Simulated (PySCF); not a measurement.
# 1,1-difluoro-2-methylpropane (C₄H₈F₂): electronic excitations at several levels of theory

Aim: compute the electronic excitations of 1,1-difluoro-2-methylpropane (C₄H₈F₂) (`CC(C)C(F)F`) at several levels, and see how far they spread and what each costs.

Programs: PySCF 2.14.0, with density-fitted response routines of our own. Each step states its level of theory. These are calculated values for one molecule in the gas phase, unless marked as measured. Atoms count from 0, in the outputs and in this text.

## 1. Starting geometry

14 atoms, charge 0, multiplicity 1; geometry from: GFN2-xTB. The atoms were then displaced at random by about 0.01 Å, so the start is not that level's minimum.

Bonds of the start (Å): C0–C1 1.56, C1–C2 1.53, C1–C3 1.52, C3–F4 1.35, C3–F5 1.34, C0–H6 1.06, C0–H7 1.11, C0–H8 1.11, C1–H9 1.08, C2–H10 1.07, C2–H11 1.09, C2–H12 1.09, C3–H13 1.14.

## 2. Relaxing the molecule at PBE0-D3(BJ)/def2-SVP

What the job is given:

```
{"job": {"xc": "PBE0", "basis": "def2-SVP", "d3": "d3bj", "grid": 1, "shake": 0.01, "kind": "geom"}, "charge": 0, "multiplicity": 1}
C      1.423320    -0.322620     0.219660
C      0.008400    -0.159830    -0.406140
C     -1.032180    -1.030320     0.304990
C     -0.402630     1.305910    -0.359040
F     -0.407780     1.785400     0.898170
F      0.388010     2.100440    -1.085430
H      1.752340    -1.328130     0.137600
H      2.129200     0.350680    -0.303650
H      1.373650    -0.010610     1.285020
H      0.054770    -0.432580    -1.453250
H     -1.998530    -0.949570    -0.147130
H     -0.694160    -2.067430     0.290920
H     -1.127640    -0.712520     1.344070
H     -1.473930     1.456110    -0.733540
```

Run with:

```console
> OMP_NUM_THREADS=1 python probes_run.py task.json out
```

The driver reads the jobs from task.json and runs them one after another.

Standard output:

```text
step   0  E = -356.29367329  max force = 0.041211
step   1  E = -356.29662901  max force = 0.014929
step   2  E = -356.29839426  max force = 0.003870
step   3  E = -356.29859507  max force = 0.001096
step   4  E = -356.29861547  max force = 0.000404
step   5  E = -356.29863913  max force = 0.000780
step   6  E = -356.29865741  max force = 0.000824
step   7  E = -356.29866708  max force = 0.000878
step   8  E = -356.29866720  max force = 0.000424
optimisation converged
```

Run time: 46 s. Hardware: 1 thread of Arm Neoverse V2, shared host; peak memory 0.5 GiB.

The steps of the relaxation:

```csv
step,energy from step 0 (eV),largest force component (eV/Å)
0,0.0000,2.1192
1,-0.0804,0.7677
2,-0.1285,0.1990
3,-0.1339,0.0564
4,-0.1345,0.0208
5,-0.1351,0.0401
6,-0.1356,0.0424
7,-0.1359,0.0451
8,-0.1359,0.0218
```

Close pairs (by a distance rule), those that changed most:

```csv
bond,before (Å),after (Å),change (Å)
C3–H13,1.145,1.106,-0.039
C0–H6,1.061,1.100,+0.039
C0–C1,1.556,1.523,-0.032
C2–H10,1.070,1.101,+0.032
C1–H9,1.083,1.104,+0.021
C3–F5,1.336,1.354,+0.018
C3–F4,1.346,1.357,+0.011
C0–H8,1.111,1.100,-0.011
```

The next job starts from the end point, and lists it.

```csv
at the end point,value
point group (found at 0.08 Å tolerance),C1
"rotational constants (GHz, main isotopes)","4.702, 2.830, 2.378"
dipole moment (D),2.00
```

## 3. Ultraviolet spectrum: HF/def2-SVPD

What the job is given:

```
{"job": {"kind": "uv", "xc": "HF", "basis": "def2-SVPD", "ip": true}, "charge": 0, "multiplicity": 1}
C      1.436941     0.116024     0.180245
C      0.045696    -0.153154    -0.378890
C     -0.690111    -1.246244     0.385792
C     -0.782143     1.115601    -0.401220
F     -0.940416     1.602855     0.855379
F     -0.167697     2.076523    -1.130083
H      2.051945    -0.794725     0.140382
H      1.947758     0.903508    -0.391348
H      1.375756     0.442447     1.229429
H      0.137218    -0.457253    -1.436719
H     -1.669446    -1.473421    -0.064193
H     -0.102710    -2.175867     0.395472
H     -0.859516    -0.940986     1.429651
H     -1.789258     0.956247    -0.828615
```

Method: TDDFT HF/def2-SVPD, vertical, gas phase, core orbitals frozen in the response.

Standard output:

```text
final grid: 111016 points
cycle   1  E = -354.6336568736  dE =  9.067e-01  |g| = 7.363e-01  |ddm| = 4.391e+00
cycle   2  E = -354.7328632089  dE = -9.921e-02  |g| = 4.068e-01  |ddm| = 1.207e+00
cycle   3  E = -354.7616279193  dE = -2.876e-02  |g| = 6.769e-02  |ddm| = 5.250e-01
cycle   4  E = -354.7630316170  dE = -1.404e-03  |g| = 1.625e-02  |ddm| = 1.356e-01
cycle   5  E = -354.7631082964  dE = -7.668e-05  |g| = 3.302e-03  |ddm| = 3.270e-02
cycle   6  E = -354.7631137414  dE = -5.445e-06  |g| = 9.219e-04  |ddm| = 1.238e-02
cycle   7  E = -354.7631141532  dE = -4.119e-07  |g| = 2.419e-04  |ddm| = 2.797e-03
cycle   8  E = -354.7631141859  dE = -3.265e-08  |g| = 5.850e-05  |ddm| = 6.720e-04
cycle   9  E = -354.7631141875  dE = -1.624e-09  |g| = 1.808e-05  |ddm| = 1.847e-04
cycle  10  E = -354.7631141876  dE = -1.372e-10  |g| = 5.373e-06  |ddm| = 6.049e-05
converged SCF energy = -354.7631141876

Static polarisability (au): isotropic 48.579, principal 45.434 49.524 50.779

Singlet excitations
state   eV       nm        f      main configurations
  1  10.7827    115.0   0.11034   H->L 0.70
  2  10.8625    114.1   0.05510   H-1->L 0.62, H-1->L+3 0.10
  3  11.0825    111.9   0.05085   H-2->L 0.66
  4  11.3750    109.0   0.06127   H->L+1 0.41
  5  11.4405    108.4   0.01197   H-3->L 0.31, H-1->L+2 0.19, H->L+2 0.18
  6  11.6301    106.6   0.36066   H-1->L+1 0.32, H-1->L+3 0.32
  7  11.7143    105.8   0.02081   H-1->L+2 0.29, H->L+2 0.17, H-4->L 0.14
  8  11.8274    104.8   0.00141   H->L+3 0.22, H-2->L+2 0.21
  9  11.9263    104.0   0.02768   H->L+3 0.37, H-2->L+2 0.23, H->L+2 0.08
 10  12.1292    102.2   0.05738   H-2->L+1 0.18, H-2->L+3 0.16, H->L+3 0.12

Triplet excitations (Tamm-Dancoff, eV): 9.9375 10.0803 10.3646 10.4583
Vertical ionisation energy (delta-SCF) = 11.7821 eV
```

Run time: 34 s. Hardware: 1 thread of Arm Neoverse V2, shared host; peak memory 0.72 GiB.

Frontier orbitals and where they lie:

```csv
orbital,eV,atoms
HOMO−3,-14.82,"C0 26 %, C2 24 %, H12 10 %"
HOMO−2,-13.54,"C0 24 %, C2 24 %, C1 20 %"
HOMO−1,-13.39,"C1 26 %, C0 19 %, H9 14 %"
HOMO,-13.16,"C3 21 %, C1 20 %, C0 13 %"
LUMO,2.63,"C2 20 %, C0 11 %, C3 10 %"
LUMO+1,3.30,"H13 17 %, F5 15 %, C3 14 %"
LUMO+2,3.33,"C0 18 %, C2 12 %, H7 11 %"
```

With each of the 10 states as a Gaussian band of 0.4 eV half-width at 1/e, the curve within the window shown has maxima at 107 nm (ε 19,000) L/(mol cm). Beyond the last state computed it falls off for lack of states. The curve at chosen wavelengths:

(nm, ε (L/mol/cm)): (100, 2178), (101, 3790), (102, 6081), (103, 9124), (104, 12707), (105, 16151), (106, 18494), (107, 19032), (108, 17782), (109, 15466), (110, 13049), (111, 11223), (112, 10155), (113, 9577), (114, 9055), (115, 8248), (116, 7053), (117, 5589), (118, 4083), (119, 2747), (120, 1704), (121, 977)

Ground-state properties from the same run:

```csv
property,computed
dipole moment (D),2.42
polarisability (Å³),7.20
HOMO–LUMO gap (eV),15.78
−ε(HOMO) (eV),13.16
```

## 4. Ultraviolet spectrum: LDA/def2-SVPD

Same as in step 3 but for these lines:

```diff
@@ -1,2 +1,2 @@
-{"job": {"kind": "uv", "xc": "HF", "basis": "def2-SVPD", "ip": true}, "charge": 0, "multiplicity": 1}
+{"job": {"kind": "uv", "xc": "LDA", "basis": "def2-SVPD", "ip": true}, "charge": 0, "multiplicity": 1}
 C      1.436941     0.116024     0.180245
```

Method: TDDFT LDA/def2-SVPD, vertical, gas phase, core orbitals frozen in the response.

Standard output:

```text
coarse grid: 11480 points
cycle   1  E = -353.8064845645  dE =  3.767e-01  |g| = 6.933e-01  |ddm| = 5.156e+00
cycle   2  E = -353.6111873253  dE =  1.953e-01  |g| = 1.212e+00  |ddm| = 1.859e+00
cycle   3  E = -353.9108137510  dE = -2.996e-01  |g| = 9.681e-02  |ddm| = 1.149e+00
cycle   4  E = -353.9121461062  dE = -1.332e-03  |g| = 5.267e-02  |ddm| = 1.598e-01
cycle   5  E = -353.9126991659  dE = -5.531e-04  |g| = 8.866e-03  |ddm| = 6.824e-02
cycle   6  E = -353.9127150330  dE = -1.587e-05  |g| = 3.447e-03  |ddm| = 2.017e-02
cycle   7  E = -353.9127173234  dE = -2.290e-06  |g| = 8.528e-04  |ddm| = 4.230e-03
final grid: 111016 points
cycle   8  E = -353.9586041997  dE = -5.967e-05  |g| = 5.740e-03  |ddm| = 1.243e-01
cycle   9  E = -353.9585883618  dE =  1.584e-05  |g| = 1.080e-02  |ddm| = 1.522e-02
cycle  10  E = -353.9586106830  dE = -2.232e-05  |g| = 7.841e-04  |ddm| = 1.013e-02
cycle  11  E = -353.9586107893  dE = -1.063e-07  |g| = 2.996e-04  |ddm| = 1.083e-03
cycle  12  E = -353.9586108071  dE = -1.784e-08  |g| = 7.182e-05  |ddm| = 3.811e-04
cycle  13  E = -353.9586108079  dE = -7.302e-10  |g| = 3.508e-05  |ddm| = 1.027e-04
cycle  14  E = -353.9586108081  dE = -2.091e-10  |g| = 5.236e-06  |ddm| = 3.686e-05
converged SCF energy = -353.9586108081

Static polarisability (au): isotropic 55.308, principal 51.073 56.821 58.031

Singlet excitations
state   eV       nm        f      main configurations
  1   7.6716    161.6   0.02185   H->L 1.00
  2   8.2816    149.7   0.00365   H-1->L 0.99
  3   8.4425    146.9   0.02061   H->L+1 0.90, H-2->L 0.09
  4   8.4959    145.9   0.04647   H-2->L 0.85, H->L+1 0.09
  5   8.5200    145.5   0.00955   H->L+2 0.94
  6   8.8211    140.6   0.01286   H->L+3 0.98
  7   9.0254    137.4   0.03515   H-1->L+1 0.96
  8   9.1281    135.8   0.00615   H-1->L+2 0.98
  9   9.1990    134.8   0.01008   H->L+4 0.55, H-3->L 0.41
 10   9.2062    134.7   0.00843   H-3->L 0.52, H->L+4 0.36

Triplet excitations (Tamm-Dancoff, eV): 7.5362 8.1231 8.2699 8.3621
Vertical ionisation energy (delta-SCF) = 10.9418 eV
```

It took 89 s on 1 thread of Arm Neoverse V2, shared host; peak memory 0.55 GiB.

In short: HOMO -7.77 eV, LUMO -0.15 eV; lowest singlet 7.67 eV.

## 5. Excited states and response: PBE/def2-SVPD

Same as in step 4 but for these lines:

```diff
@@ -1,2 +1,2 @@
-{"job": {"kind": "uv", "xc": "LDA", "basis": "def2-SVPD", "ip": true}, "charge": 0, "multiplicity": 1}
+{"job": {"kind": "uv", "xc": "PBE", "basis": "def2-SVPD", "ip": true}, "charge": 0, "multiplicity": 1}
 C      1.436941     0.116024     0.180245
```

Method: TDDFT PBE/def2-SVPD, vertical, gas phase, core orbitals frozen in the response.

Standard output:

```text
coarse grid: 11480 points
cycle   1  E = -356.1148099104  dE =  3.828e-01  |g| = 7.030e-01  |ddm| = 5.112e+00
cycle   2  E = -355.9221124543  dE =  1.927e-01  |g| = 1.230e+00  |ddm| = 1.849e+00
cycle   3  E = -356.2174955492  dE = -2.954e-01  |g| = 1.010e-01  |ddm| = 1.132e+00
cycle   4  E = -356.2191234153  dE = -1.628e-03  |g| = 5.001e-02  |ddm| = 1.600e-01
cycle   5  E = -356.2196523329  dE = -5.289e-04  |g| = 8.045e-03  |ddm| = 6.669e-02
cycle   6  E = -356.2196657671  dE = -1.343e-05  |g| = 3.068e-03  |ddm| = 1.846e-02
cycle   7  E = -356.2196676383  dE = -1.871e-06  |g| = 7.465e-04  |ddm| = 3.961e-03
final grid: 111016 points
cycle   8  E = -356.2865971080  dE = -3.763e-05  |g| = 1.508e-02  |ddm| = 1.403e-01
cycle   9  E = -356.2864906612  dE =  1.064e-04  |g| = 2.722e-02  |ddm| = 4.284e-02
cycle  10  E = -356.2866475053  dE = -1.568e-04  |g| = 2.192e-03  |ddm| = 2.760e-02
cycle  11  E = -356.2866484228  dE = -9.174e-07  |g| = 3.974e-04  |ddm| = 2.391e-03
cycle  12  E = -356.2866484537  dE = -3.094e-08  |g| = 9.699e-05  |ddm| = 6.701e-04
cycle  13  E = -356.2866484554  dE = -1.665e-09  |g| = 3.392e-05  |ddm| = 1.278e-04
cycle  14  E = -356.2866484555  dE = -1.761e-10  |g| = 1.362e-05  |ddm| = 4.541e-05
converged SCF energy = -356.2866484555

Static polarisability (au): isotropic 54.598, principal 50.455 56.039 57.300

Singlet excitations
state   eV       nm        f      main configurations
  1   7.6299    162.5   0.01984   H->L 1.00
  2   8.3329    148.8   0.00356   H-1->L 0.99
  3   8.3935    147.7   0.01930   H->L+1 0.95
  4   8.4346    147.0   0.00069   H->L+2 0.96
  5   8.5042    145.8   0.05019   H-2->L 0.93
  6   8.7355    141.9   0.01041   H->L+3 0.99
  7   9.0669    136.7   0.03130   H-1->L+1 0.94
  8   9.1365    135.7   0.00593   H-1->L+2 0.98
  9   9.1829    135.0   0.02036   H-3->L 0.92
 10   9.2083    134.6   0.00191   H-4->L 0.61, H->L+4 0.33

Triplet excitations (Tamm-Dancoff, eV): 7.4711 8.1345 8.1843 8.3296
Vertical ionisation energy (delta-SCF) = 10.8279 eV
```

Run time: 2.3 min. Hardware: 1 thread of Arm Neoverse V2, shared host; peak memory 0.66 GiB.

In short: HOMO -7.65 eV, LUMO -0.08 eV; lowest singlet 7.63 eV.

## 6. Ultraviolet spectrum: B3LYP/def2-SVPD

Same as in step 5 but for these lines:

```diff
@@ -1,2 +1,2 @@
-{"job": {"kind": "uv", "xc": "PBE", "basis": "def2-SVPD", "ip": true}, "charge": 0, "multiplicity": 1}
+{"job": {"kind": "uv", "xc": "B3LYP", "basis": "def2-SVPD", "ip": true}, "charge": 0, "multiplicity": 1}
 C      1.436941     0.116024     0.180245
```

With the program's defaults for keys left out, this is: TDDFT B3LYP/def2-SVPD, vertical, gas phase, core orbitals frozen in the response.

Standard output:

```text
coarse grid: 11480 points
cycle   1  E = -356.5518228309  dE =  4.676e-01  |g| = 6.859e-01  |ddm| = 5.160e+00
cycle   2  E = -356.4648328905  dE =  8.699e-02  |g| = 1.005e+00  |ddm| = 1.582e+00
cycle   3  E = -356.6412485720  dE = -1.764e-01  |g| = 7.175e-02  |ddm| = 8.760e-01
cycle   4  E = -356.6420503058  dE = -8.017e-04  |g| = 3.402e-02  |ddm| = 1.129e-01
cycle   5  E = -356.6423125837  dE = -2.623e-04  |g| = 4.981e-03  |ddm| = 4.689e-02
cycle   6  E = -356.6423181214  dE = -5.538e-06  |g| = 1.194e-03  |ddm| = 1.162e-02
final grid: 111016 points
cycle   7  E = -356.6973699221  dE = -4.103e-05  |g| = 6.906e-03  |ddm| = 1.087e-01
cycle   8  E = -356.6973594314  dE =  1.049e-05  |g| = 1.021e-02  |ddm| = 1.736e-02
cycle   9  E = -356.6973797201  dE = -2.029e-05  |g| = 5.631e-04  |ddm| = 9.738e-03
cycle  10  E = -356.6973797767  dE = -5.668e-08  |g| = 2.025e-04  |ddm| = 8.285e-04
cycle  11  E = -356.6973797856  dE = -8.871e-09  |g| = 2.800e-05  |ddm| = 2.789e-04
cycle  12  E = -356.6973797858  dE = -1.534e-10  |g| = 1.314e-05  |ddm| = 6.491e-05
converged SCF energy = -356.6973797858

Static polarisability (au): isotropic 52.766, principal 48.971 54.033 55.293

Singlet excitations
state   eV       nm        f      main configurations
  1   8.4685    146.4   0.03569   H->L 0.98
  2   8.9814    138.0   0.00604   H-1->L 0.97
  3   9.1193    136.0   0.02965   H-2->L 0.90, H->L+1 0.08
  4   9.1994    134.8   0.03691   H->L+1 0.76, H->L+2 0.12
  5   9.3212    133.0   0.00687   H->L+2 0.86, H->L+1 0.12
  6   9.5381    130.0   0.00956   H->L+3 0.95
  7   9.7560    127.1   0.04586   H-1->L+1 0.84, H-1->L+2 0.10
  8   9.8184    126.3   0.02326   H-1->L+2 0.80, H-1->L+1 0.12
  9   9.9181    125.0   0.01992   H-2->L+1 0.94
 10   9.9834    124.2   0.01072   H-2->L+2 0.67, H-3->L 0.14, H->L+4 0.11

Triplet excitations (Tamm-Dancoff, eV): 8.2629 8.7324 8.9422 8.9488
Vertical ionisation energy (delta-SCF) = 11.4344 eV
```

It took 2.8 min on 1 thread of Arm Neoverse V2, shared host; peak memory 0.82 GiB.

In short: HOMO -9.07 eV, LUMO 0.32 eV; lowest singlet 8.47 eV.

## 7. Excited states and response: PBE0/def2-SVPD

Same as in step 6 but for these lines:

```diff
@@ -1,2 +1,2 @@
-{"job": {"kind": "uv", "xc": "B3LYP", "basis": "def2-SVPD", "ip": true}, "charge": 0, "multiplicity": 1}
+{"job": {"kind": "uv", "xc": "PBE0", "basis": "def2-SVPD", "ip": true}, "charge": 0, "multiplicity": 1}
 C      1.436941     0.116024     0.180245
```

Level: TDDFT PBE0/def2-SVPD, vertical, gas phase, core orbitals frozen in the response.

Standard output:

```text
coarse grid: 11480 points
cycle   1  E = -356.1861506918  dE =  4.903e-01  |g| = 6.409e-01  |ddm| = 4.713e+00
cycle   2  E = -356.1307104096  dE =  5.544e-02  |g| = 8.776e-01  |ddm| = 1.412e+00
cycle   3  E = -356.2640570064  dE = -1.333e-01  |g| = 5.994e-02  |ddm| = 7.801e-01
cycle   4  E = -356.2646064744  dE = -5.495e-04  |g| = 2.842e-02  |ddm| = 9.119e-02
cycle   5  E = -356.2647910427  dE = -1.846e-04  |g| = 4.278e-03  |ddm| = 3.993e-02
cycle   6  E = -356.2647951713  dE = -4.129e-06  |g| = 9.040e-04  |ddm| = 9.706e-03
final grid: 111016 points
cycle   7  E = -356.3141193223  dE = -3.553e-05  |g| = 8.073e-03  |ddm| = 9.713e-02
cycle   8  E = -356.3141097986  dE =  9.524e-06  |g| = 1.073e-02  |ddm| = 2.127e-02
cycle   9  E = -356.3141344022  dE = -2.460e-05  |g| = 8.077e-04  |ddm| = 1.146e-02
cycle  10  E = -356.3141345184  dE = -1.163e-07  |g| = 2.020e-04  |ddm| = 9.227e-04
cycle  11  E = -356.3141345259  dE = -7.436e-09  |g| = 4.042e-05  |ddm| = 2.911e-04
cycle  12  E = -356.3141345262  dE = -3.450e-10  |g| = 1.462e-05  |ddm| = 8.290e-05
converged SCF energy = -356.3141345262

Static polarisability (au): isotropic 52.281, principal 48.458 53.579 54.805

Singlet excitations
state   eV       nm        f      main configurations
  1   8.7203    142.2   0.04042   H->L 0.97
  2   9.2159    134.5   0.00797   H-1->L 0.96
  3   9.3838    132.1   0.02809   H-2->L 0.85, H->L+1 0.12
  4   9.4477    131.2   0.04219   H->L+1 0.68, H->L+2 0.12, H-2->L 0.12
  5   9.5914    129.3   0.00773   H->L+2 0.83, H->L+1 0.13
  6   9.7948    126.6   0.01105   H->L+3 0.93
  7  10.0072    123.9   0.05314   H-1->L+1 0.82, H-1->L+2 0.11
  8  10.0684    123.1   0.03043   H-1->L+2 0.76, H-1->L+1 0.13
  9  10.2077    121.5   0.02148   H-2->L+1 0.80, H-2->L+2 0.12
 10  10.2327    121.2   0.00934   H->L+4 0.51, H-2->L+2 0.17, H-2->L+1 0.09

Triplet excitations (Tamm-Dancoff, eV): 8.4578 8.9025 9.1236 9.1660
Vertical ionisation energy (delta-SCF) = 11.4250 eV
```

Run time: 2.8 min. Hardware: 1 thread of Arm Neoverse V2, shared host; peak memory 0.82 GiB.

This run: HOMO -9.26 eV, LUMO 0.63 eV; lowest singlet 8.72 eV.

## 8. Ultraviolet spectrum: BHandHLYP/def2-SVPD

Same as in step 7 but for these lines:

```diff
@@ -1,2 +1,2 @@
-{"job": {"kind": "uv", "xc": "PBE0", "basis": "def2-SVPD", "ip": true}, "charge": 0, "multiplicity": 1}
+{"job": {"kind": "uv", "xc": "BHandHLYP", "basis": "def2-SVPD", "ip": true}, "charge": 0, "multiplicity": 1}
 C      1.436941     0.116024     0.180245
```

Level: TDDFT BHandHLYP/def2-SVPD, vertical, gas phase, core orbitals frozen in the response.

Standard output:

```text
coarse grid: 11480 points
cycle   1  E = -356.3921119468  dE =  6.196e-01  |g| = 6.626e-01  |ddm| = 4.708e+00
cycle   2  E = -356.3974311277  dE = -5.319e-03  |g| = 6.966e-01  |ddm| = 1.290e+00
cycle   3  E = -356.4771337424  dE = -7.970e-02  |g| = 4.886e-02  |ddm| = 6.435e-01
cycle   4  E = -356.4775080091  dE = -3.743e-04  |g| = 2.331e-02  |ddm| = 7.428e-02
cycle   5  E = -356.4776285026  dE = -1.205e-04  |g| = 3.889e-03  |ddm| = 3.474e-02
cycle   6  E = -356.4776323639  dE = -3.861e-06  |g| = 6.450e-04  |ddm| = 7.657e-03
final grid: 111016 points
cycle   7  E = -356.5142877999  dE = -1.999e-05  |g| = 3.500e-03  |ddm| = 6.443e-02
cycle   8  E = -356.5142879448  dE = -1.449e-07  |g| = 3.581e-03  |ddm| = 9.211e-03
cycle   9  E = -356.5142904146  dE = -2.470e-06  |g| = 2.296e-04  |ddm| = 3.612e-03
cycle  10  E = -356.5142904223  dE = -7.769e-09  |g| = 1.259e-04  |ddm| = 4.621e-04
cycle  11  E = -356.5142904258  dE = -3.415e-09  |g| = 1.114e-05  |ddm| = 1.785e-04
cycle  12  E = -356.5142904258  dE = -3.183e-11  |g| = 4.034e-06  |ddm| = 2.593e-05
converged SCF energy = -356.5142904258

Static polarisability (au): isotropic 50.677, principal 47.175 51.809 53.049

Singlet excitations
state   eV       nm        f      main configurations
  1   9.4938    130.6   0.06425   H->L 0.91
  2   9.8112    126.4   0.01068   H-1->L 0.89
  3   9.9707    124.3   0.04005   H-2->L 0.88
  4  10.1937    121.6   0.03609   H->L+1 0.59, H->L+2 0.16
  5  10.3995    119.2   0.00731   H->L+2 0.64, H->L+1 0.19
  6  10.5274    117.8   0.00973   H->L+3 0.77
  7  10.6040    116.9   0.03416   H-1->L+1 0.42, H-1->L+2 0.29
  8  10.6796    116.1   0.13927   H-1->L+2 0.38, H-1->L+1 0.34, H-1->L+3 0.14
  9  10.7948    114.9   0.02072   H-2->L+2 0.42, H-2->L+1 0.41
 10  10.8917    113.8   0.01899   H-2->L+1 0.31, H-2->L+2 0.28, H-2->L+3 0.10

Triplet excitations (Tamm-Dancoff, eV): 9.1582 9.4186 9.6964 9.7940
Vertical ionisation energy (delta-SCF) = 11.9165 eV
```

Wall time 2.9 min (1 thread of Arm Neoverse V2, shared host); peak memory 0.82 GiB.

In short: HOMO -10.84 eV, LUMO 1.09 eV; lowest singlet 9.49 eV.

## 9. TDDFT and polarisability: CAM-B3LYP/def2-SVPD

Same as in step 8 but for these lines:

```diff
@@ -1,2 +1,2 @@
-{"job": {"kind": "uv", "xc": "BHandHLYP", "basis": "def2-SVPD", "ip": true}, "charge": 0, "multiplicity": 1}
+{"job": {"kind": "uv", "xc": "CAM-B3LYP", "basis": "def2-SVPD", "ip": true}, "charge": 0, "multiplicity": 1}
 C      1.436941     0.116024     0.180245
```

Method: TDDFT CAM-B3LYP/def2-SVPD, vertical, gas phase, core orbitals frozen in the response.

Standard output:

```text
coarse grid: 11480 points
cycle   1  E = -356.4123502250  dE =  6.252e-01  |g| = 6.822e-01  |ddm| = 4.981e+00
cycle   2  E = -356.3907412365  dE =  2.161e-02  |g| = 8.254e-01  |ddm| = 1.372e+00
cycle   3  E = -356.4996172340  dE = -1.089e-01  |g| = 5.386e-02  |ddm| = 7.080e-01
cycle   4  E = -356.5000645953  dE = -4.474e-04  |g| = 2.456e-02  |ddm| = 8.695e-02
cycle   5  E = -356.5001972681  dE = -1.327e-04  |g| = 4.159e-03  |ddm| = 3.637e-02
cycle   6  E = -356.5002015989  dE = -4.331e-06  |g| = 7.194e-04  |ddm| = 8.537e-03
final grid: 111016 points
cycle   7  E = -356.5567455163  dE = -3.291e-05  |g| = 4.766e-03  |ddm| = 6.446e-02
cycle   8  E = -356.5567446233  dE =  8.930e-07  |g| = 5.529e-03  |ddm| = 1.156e-02
cycle   9  E = -356.5567500949  dE = -5.472e-06  |g| = 3.708e-04  |ddm| = 4.946e-03
cycle  10  E = -356.5567501173  dE = -2.247e-08  |g| = 1.744e-04  |ddm| = 6.970e-04
cycle  11  E = -356.5567501241  dE = -6.755e-09  |g| = 1.729e-05  |ddm| = 2.671e-04
cycle  12  E = -356.5567501242  dE = -7.628e-11  |g| = 6.504e-06  |ddm| = 4.133e-05
converged SCF energy = -356.5567501242

Static polarisability (au): isotropic 52.093, principal 48.507 53.291 54.482

Singlet excitations
state   eV       nm        f      main configurations
  1   9.0114    137.6   0.04747   H->L 0.89
  2   9.4354    131.4   0.00732   H-1->L 0.89
  3   9.6013    129.1   0.03389   H-2->L 0.84
  4   9.7144    127.6   0.03384   H->L+1 0.58, H->L+2 0.10
  5   9.9404    124.7   0.00952   H->L+2 0.73, H->L+1 0.13
  6  10.0154    123.8   0.00979   H->L+3 0.79
  7  10.2247    121.3   0.02317   H-1->L+2 0.39, H-1->L+1 0.34, H-3->L 0.10
  8  10.3142    120.2   0.11573   H-1->L+1 0.46, H-1->L+2 0.27, H-1->L+3 0.12
  9  10.4363    118.8   0.02512   H-2->L+2 0.46, H-2->L+1 0.33
 10  10.4838    118.3   0.01008   H->L+4 0.23, H-4->L 0.19, H-2->L+1 0.19

Triplet excitations (Tamm-Dancoff, eV): 8.7247 9.0950 9.3648 9.3828
Vertical ionisation energy (delta-SCF) = 11.7259 eV
```

Run time: 3.1 min. Hardware: 1 thread of Arm Neoverse V2, shared host; peak memory 0.96 GiB.

This run: HOMO -10.77 eV, LUMO 1.25 eV; lowest singlet 9.01 eV.

(Continued in part 2 of 2.)
